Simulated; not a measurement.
Input for the program: R-r2SCAN/def2-TZVPP on C4H6 (SMILES C=CC=C), a point of a torsion scan.

Input:
```yaml
crystal:
  periodic: [false, false, false]
  atoms:
    - {symbol: C, position_ang: [1.29079001, 1.12163095, 0.65213275]}
    - {symbol: C, position_ang: [0.49928570, 0.06351764, 0.52064544]}
    - {symbol: C, position_ang: [-0.50822604, -0.05995724, -0.51320081]}
    - {symbol: C, position_ang: [-1.03231608, -1.21944353, -0.89305234]}
    - {symbol: H, position_ang: [1.18947280, 1.98424278, 0.01358148]}
    - {symbol: H, position_ang: [2.05857287, 1.17168712, 1.40491340]}
    - {symbol: H, position_ang: [0.63241767, -0.79936354, 1.16087679]}
    - {symbol: H, position_ang: [-0.77574159, 0.85374650, -1.02874490]}
    - {symbol: H, position_ang: [-1.75092463, -1.28839772, -1.69149062]}
    - {symbol: H, position_ang: [-0.76625131, -2.14434291, -0.40732878]}
basis:
  gaussian:
    orbitals: def2-TZVPP
hamiltonian:
  xc: {name: r2SCAN}
scf: {lower_state_search: off}
```

**Question.** Give the final energy of this run.

**Answer.** -155.9467 hartree.
